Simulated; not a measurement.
Relaxing ReOs

These are results of an electronic-structure code, DFT PBE, scalar-relativistic, plane waves, PAW, not measurements.

The start puts ReOs on the nickel arsenide structure type (P6_3/mmc, No. 194), with Re in place of Ni, Os in place of As, at a guessed volume.

The final relaxation ran on this input, with the default PAW datasets:

```yaml
crystal:
  lattice:
    - [3.9397676492, 0.0, 0.0]
    - [-1.9698838246, 3.4119388692, 0.0]
    - [0.0, 0.0, 5.1569787424]
  atoms:
    - { symbol: Re, position: [0.0, 0.0, 0.0] }
    - { symbol: Re, position: [0.0, 0.0, 0.5] }
    - { symbol: Os, position: [0.3333333333, 0.6666666667, 0.25] }
    - { symbol: Os, position: [0.6666666667, 0.3333333333, 0.75] }
basis:
  ecutwfc: 420
kpoints:
  mp_grid: { grid: [12, 12, 10] }
hamiltonian:
  xc: pbe
scf:
  occupations: { method: gaussian, width: 0.1 }
output:
  forces: true
  stress: true
  eigenvalues: true
relax:
  adjacent_minimum: "off"
  f_tol: 0.01
  max_steps: 80
  cell: { stress_tol: 0.05 }
```

Launched as:

```bash
dft run input.yaml --threads 1 --pin off --max-ram 2560MiB --backend cpu --events-out ev --progress --plain --runs-dir out
```

The run took 73 s on 1 thread of AMD EPYC 7R43 64-Core Processor (Zen 3), on a shared host, peak memory 0.56 GiB.

End of the output:

```
SCF converged after 7 iterations
Free energy (F): -44501.360637 eV
Harris-Foulkes:  -44501.360637 eV  (|F-HF|=2.91e-11)
Internal energy: -44501.340795 eV  (E = F + TS)
E sigma→0 (E₀):  -44501.350716 eV
Entropy (-TS):   -0.019841 eV (-4.960 meV/atom)
Fermi energy:    20.093571 eV
--- Per-component energies (eV) ---
  E_band       = -574.821182
  E_kinetic    = 2202.145438
  E_local      = -4220.134283  (includes V_loc(G=0)·N_el)
  E_nonlocal   = 95.623466
  E_hartree    = 1612.417111
  E_xc         = -1337.127891
  E_vxc        = -1170.413975  (∫ρ·V_xc dr)
  E_paw        = -35342.045616  (= ΣΔE_a)
  E_vpaw       = -706.875703  (= ΣTr[D̂ρ^β])
  E_aug_tail   = -0.000347  (compensation charges beyond the density's cutoff)
  E_ewald      = -7512.218673
  E_smearing   = -0.019841  (= −TS)
  E_closure    = 0.000000  (closes the sum)
  Σ components = -44501.360637   (vs F -44501.360637, Δ=0.00e0)
--- Forces (eV/Å), atoms counted from 1 ---
  atom   1  Re     0.00000000     0.00000000     0.00000000
  atom   2  Re     0.00000000     0.00000000     0.00000000
  atom   3  Os     0.00000000     0.00000000     0.00000000
  atom   4  Os     0.00000000     0.00000000     0.00000000
  max |Σ_I F_I| component: 4.63e-18 eV/Å
--- Stress (GPa, compression-positive) ---
       -0.000174       0.000000       0.000000
        0.000000      -0.000174       0.000000
        0.000000       0.000000       0.000099
  P = ⅓ Tr σ = -0.0001 GPa (-0.001 kbar)
--- Relaxed structure (4 steps of the walk, 4 accepted, 1 SCFs on fresh bases) ---
  F+E_penalty+E_count = -44501.36063675 eV   max|allowed force component| = 7.980e-17 eV/Å   (the final SCF, on the basis selected at the relaxed cell)
  cell:  # Å, volume = 69.3058 Å³
    - [3.943715, 0.000000, 0.000000]
    - [-1.971858, 3.415358, 0.000000]
    - [0.000000, 0.000000, 5.145506]
  atoms:
    - { symbol: Re, position: [0.000000, 0.000000, 0.000000] }
    - { symbol: Re, position: [0.000000, 0.000000, 0.5] }
    - { symbol: Os, position: [0.333333, 0.666667, 0.25] }
    - { symbol: Os, position: [0.666667, 0.333333, 0.75] }
```

Absolute energies hang on the potentials; compare differences alone.

The result has space group P6_3/mmc (No. 194). Re has 2 Re at 2.57 Å and 6 Os at 2.62 Å; Os is coordinated by 6 Re at 2.62 Å.

Against the elements it lies at 0.97 eV/atom. The zero of energy is the elements' standard structures at the same level; no fitted shifts are applied.

For metals, differences of a few meV/atom aren't resolved. Spin–orbit coupling is left out.

A structure relaxed within its symmetry needn't be a true minimum.